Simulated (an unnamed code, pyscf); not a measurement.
`[CH3][C]#[N]` → `[CH2]=[C]=[NH]`, a hydrogen shift on the singlet surface: C–H broken, H–N formed. Optimised with ωB97X-D3(BJ)/def2-SVP in PySCF. Wave-function energies: unnamed code, frozen core, RHF or UHF references. In kcal/mol, from the reactant's lowest minimum found.

```
level                      barrier  reaction energy
----------------------  ----------  ---------------
r²SCAN/def2-TZVP             89.37           +22.12
ωB97M-D3(BJ)/def2-TZVP       98.38           +25.97
CCSD(T)/cc-pV(D+d)Z         100.84           +31.88
CCSDT(Q)/cc-pV(D+d)Z    (withheld)       (withheld)
CCSD(T)/cc-pV(T+d)Z          97.73           +28.88
CCSD(T)/cc-pV(Q+d)Z     (withheld)           +28.26
```

### Question
Fill in the missing entries.

### Answer

- CCSDT(Q)/cc-pV(D+d)Z, barrier: 100.13
- CCSDT(Q)/cc-pV(D+d)Z, reaction energy: +31.80
- CCSD(T)/cc-pV(Q+d)Z, barrier: 97.07

In cc-pV(D+d)Z, going from CCSD(T) to CCSDT(Q) shifts the barrier by -0.71 and the reaction energy by -0.08 kcal/mol. With HF in the quadruple-zeta basis and the correlation energy extrapolated as X⁻³ from X = 3, 4, CCSD(T) gives 96.84 and +27.98; adding the double-zeta shift gives ΔE‡ = 96.13 and ΔE = +27.90 kcal/mol, without core correlation, relativity or geometry relaxation at these levels. At the saddle there is also a short C–H contact that neither side keeps: the migrating hydrogen passes close to the middle carbon on its way to nitrogen. The same reactants have a lower exit, to C⁻≡N⁺–CH₃ (barrier +61.51 kcal/mol at ωB97M-D3(BJ)/def2-TZVP, against +98.38 kcal/mol here). One saddle was located; it need not be the lowest between these sides.
